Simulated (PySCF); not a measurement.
One ligand changed at a time: Mo(CO)5L. Gas-phase values, no solvent. One relaxed conformer stands for each flexible species; it need not be the lowest. Multiplicities are imposed; where one is given, others were not computed. Strings in code marks are SMILES.

The numbers are results of B3LYP-D3(BJ)/def2-TZVP // BP86-D3(BJ)/def2-SVP (PySCF), not measurements. B3LYP has the VWN-RPA correlation part, as in Gaussian. 

A: L = NH3 ([Mo(CO)5(NH3)])
B: free ligand C2H4 (`C=C`)
C: free ligand CS (`[C-]#[S+]`)
D: L = H2O ([Mo(CO)5(H2O)])
E: free ligand S(CH3)2 (`CSC`)
F: L = CNH ([Mo(CO)5(CNH)])

**Question.** Pick the species with the highest HOMO–LUMO gap.

**Answer.** B (7.36 eV); next is E (6.65 eV).
